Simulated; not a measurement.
Basis-set extrapolation for C3H8OS, SMILES `COCCS` (PBE0-D4/def2-TZVP geometry, frozen core, the Gaussian-basis code of the program). Multiplicity 1, RHF reference.

|  | def2-TZVPP | def2-QZVPP |
| --- | --- | --- |
| HF | -590.726357 | -590.747058 |
| MP2 correlation | -0.938428 | -1.006479 |
| CCSD(T) correlation | -1.031133 | not run |

Energies in hartree. Use E(X) = E(∞) + A·exp(−7.88·√X) for Hartree–Fock and E(X) = E(∞) + B·X^(−2.97) for correlation, with X = 3 and 4, and add CCSD(T) minus MP2 of the smaller set to the MP2 limit.

Task: What is the CCSD(T) energy at the basis-set limit?

Result: HF limit: -590.747058 + (-0.020701) × 0.13774 = -590.74991. MP2 limit: -1.006479 + (-0.068051) × 0.74074 = -1.05689. Higher-order term: -1.031133 − (-0.938428) = -0.09271. Total: -591.89951 hartree, 3.86 eV below CCSD(T)/def2-TZVPP.

Wall times of runs on this molecule (13 atoms): PBE0-D4/def2-TZVPP single point, 3.4 s; CCSD(T)/def2-TZVPP single point, 4.3 min. They ran on 4 threads of Arm Neoverse V1. The hosts were shared, and the program was a development build.
